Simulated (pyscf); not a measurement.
PySCF, gas phase, ωB97X-D3(BJ)/def2-SVP geometries.

**Question.** For PH₃ + H₂O → HO–PH₂ + H₂, a four-centre exchange (singlet surface; H–P, H–O broken, O–P, H–H formed), PBE/def2-TZVP gives ΔE‡ = 58.8 kcal/mol and ΔE = +8.6 kcal/mol (zero: the separated reactants). In which direction and how far do PBE0-D3(BJ)/def2-TZVP, M06-2X/def2-TZVP, ωB97M-D3(BJ)/def2-TZVP move these?

**Answer.** PBE0-D3(BJ): ΔE‡ = 64.4 kcal/mol, ΔE = +9.4 kcal/mol; M06-2X: ΔE‡ = 68.4 kcal/mol, ΔE = +6.6 kcal/mol; ωB97M-D3(BJ): ΔE‡ = 67.2 kcal/mol, ΔE = +8.1 kcal/mol. PBE's barrier lies under all of them, by 5.7 to 9.6 kcal/mol. Its reaction energy lies among theirs. Low barriers are usual for a GGA, whose delocalisation error favours stretched bonds. The same reactants have a lower saddle, but it only swaps hydrogens between P and O and gives back PH₃ + H₂O (barrier +56.6 kcal/mol at ωB97M-D3(BJ)/def2-TZVP, against +67.2 kcal/mol here). One saddle was located; it need not be the lowest between these sides.
